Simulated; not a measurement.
Diatomic BH, closed-shell singlet (the spin of the measured ground state).

```json
[
 {"level": "SVWN5/def2-TZVPP", "bond energy D_e (eV)": "3.900"},
 {"level": "PBE/def2-TZVPP", "bond energy D_e (eV)": "3.521"},
 {"level": "r2SCAN/def2-TZVPP", "bond energy D_e (eV)": "3.443"},
 {"level": "B97M-V/def2-TZVPP", "bond energy D_e (eV)": "3.648"},
 {"level": "B3LYP/def2-TZVPP", "bond energy D_e (eV)": "3.635"},
 {"level": "PBE0/def2-TZVPP", "bond energy D_e (eV)": "3.492"},
 {"level": "BHLYP/def2-TZVPP", "bond energy D_e (eV)": "3.572"},
 {"level": "CAM-B3LYP/def2-TZVPP", "bond energy D_e (eV)": "3.609"},
 {"level": "wB97X-V/def2-TZVPP", "bond energy D_e (eV)": "3.604"},
 {"level": "wB97M-V/def2-TZVPP", "bond energy D_e (eV)": "3.705"},
 {"level": "B2PLYP/def2-TZVPP", "bond energy D_e (eV)": "3.593"},
 {"level": "CCSD/aug-cc-pVTZ", "bond energy D_e (eV)": "3.605"},
 {"level": "CCSD/def2-TZVPP", "bond energy D_e (eV)": "3.600"},
 {"level": "CCSD/aug-cc-pVQZ", "bond energy D_e (eV)": "3.637"},
 {"level": "CCSD/def2-QZVPP", "bond energy D_e (eV)": "3.633"},
 {"level": "CCSD/aug-cc-pV5Z", "bond energy D_e (eV)": "3.645"},
 {"level": "CCSD(T)/aug-cc-pVTZ", "bond energy D_e (eV)": "3.625"},
 {"level": "CCSD(T)/def2-TZVPP", "bond energy D_e (eV)": "3.619"},
 {"level": "CCSD(T)/aug-cc-pVQZ", "bond energy D_e (eV)": "3.658"},
 {"level": "CCSD(T)/def2-QZVPP", "bond energy D_e (eV)": "3.653"},
 {"level": "CCSD(T)/aug-cc-pV5Z", "bond energy D_e (eV)": "3.667"},
 {"level": "CCSD(T)/CBS(def2-TZVPP, def2-QZVPP)", "bond energy D_e (eV)": "3.677"},
 {"level": "CCSD(T)/CBS(aug-cc-pVQZ, aug-cc-pV5Z)", "bond energy D_e (eV)": "3.674"}
]
```

The rows run from 3.443 (r2SCAN/def2-TZVPP) to 3.900 eV (SVWN5/def2-TZVPP). From aug-cc-pVTZ to aug-cc-pV5Z CCSD(T) changes by 0.042. The 11 functionals in def2-TZVPP without D3 or D4 span 0.457, from r2SCAN to SVWN5.

D_e counts from the fitted minimum to each atom's lowest state at the same level, without counterpoise. The singlet is restricted.

Correlated levels freeze the cores. CBS(a, b) extrapolates the correlation energy as X⁻³ and adds the Hartree–Fock energy of set b.

Doubts at one or more of the structures used: a restricted determinant that unrestricted orbitals would lower (B2PLYP/def2-TZVPP, CCSD/aug-cc-pVTZ, CCSD/def2-TZVPP, CCSD/aug-cc-pVQZ, CCSD/def2-QZVPP, CCSD/aug-cc-pV5Z, CCSD(T)/aug-cc-pVTZ, CCSD(T)/def2-TZVPP, CCSD(T)/aug-cc-pVQZ, CCSD(T)/def2-QZVPP, CCSD(T)/aug-cc-pV5Z, CCSD(T)/CBS(def2-TZVPP, def2-QZVPP), CCSD(T)/CBS(aug-cc-pVQZ, aug-cc-pV5Z)).

Codes used: unnamed code (Gaussian orbitals). Values without a source in brackets are computed.

The program is a code for electronic structure.
